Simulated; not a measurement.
## Cost against result

Saddle point of C3H7Cl, closed shell (C₃H₇Cl (CC(C)Cl) → C₃H₆ (C=CC) + HCl; bonds formed: Cl1–H8; bonds broken: Cl1–C2, C5–H8), PBE0-D4/def2-TZVP structure:

```
atom    x (Å)    y (Å)    z (Å)
 Cl1  -2.0886   0.5167   1.1811
  C2   0.3135  -0.1636   0.3801
  C3  -0.0487  -1.1885  -0.6057
  H4   0.4552  -0.4809   1.4076
  C5   0.5595   1.1724   0.0532
  H6   1.1306   1.7782   0.7481
  H7   0.6075   1.4420  -0.9969
  H8  -0.6238   1.2940   0.4239
  H9  -0.5035  -0.7513  -1.4942
 H10   0.8950  -1.6662  -0.9129
 H11  -0.6969  -1.9528  -0.1842
```

Barriers are electronic and count from the start structure reached by relaxing down the imaginary mode.

Basis: as named in each row; cores frozen in the correlated methods. B3LYP uses VWN-RPA correlation. Extrapolation: Hartree–Fock as exp(−7.88 √X), correlation as X^−2.97.

Times are rough, for one single point on 4 threads of a shared host (Arm Neoverse V2).

The estimate by CCSD(T) at an estimated basis limit (MP2 extrapolated from triple and quadruple zeta, plus CCSD(T) − MP2 in triple zeta) is 2.480 eV.

```
      method       basis  time (s)  barrier (eV)  method less estimate
          HF      STO-3G   under 1         4.741                 2.261
      PBE-D4      STO-3G   under 1         3.273                 0.793
       SPW92    def2-SVP   under 1         2.161                -0.320
    B3LYP-D4       6-31G   under 1         2.001                -0.479
      PBE-D4    def2-SVP   under 1         2.132                -0.348
     PBE0-D4    def2-SVP   under 1         2.395                -0.085
       SPW92  def2-TZVPP   under 1         2.087                -0.393
      PBE-D4  def2-TZVPP         2         2.080                -0.400
     BLYP-D4  def2-TZVPP         2         1.986                -0.495
    B3LYP-D4  def2-TZVPP         2         2.199                -0.281
    BHLYP-D4  def2-TZVPP         2         2.431                -0.049
     PBE0-D4  def2-TZVPP         2         2.333                -0.147
CAM-B3LYP-D4  def2-TZVPP         2         2.368                -0.112
     wB97M-V    def2-SVP         3         2.523                 0.042
     CCSD(T)    def2-SVP         3         2.794                 0.314
   r2SCAN-D4  def2-TZVPP         3         2.171                -0.309
  r2SCAN0-D4  def2-TZVPP         3         2.362                -0.119
      B2PLYP  def2-TZVPP         4         2.356                -0.124
  RPA on PBE  def2-TZVPP         4         2.534                 0.054
    PBE-QIDH  def2-TZVPP         4         2.554                 0.074
     wB97X-V  def2-TZVPP         6         2.510                 0.030
      B97M-V  def2-TZVPP         6         2.235                -0.245
     wB97M-V  def2-TZVPP         6         2.414                -0.066
         MP2  def2-QZVPP        15         2.598                 0.118
     CCSD(T)  def2-TZVPP        78         2.564                 0.084
```

All methods are single points on the PBE0-D4 structures.

No T1 diagnostic of these runs exceeds 0.023.
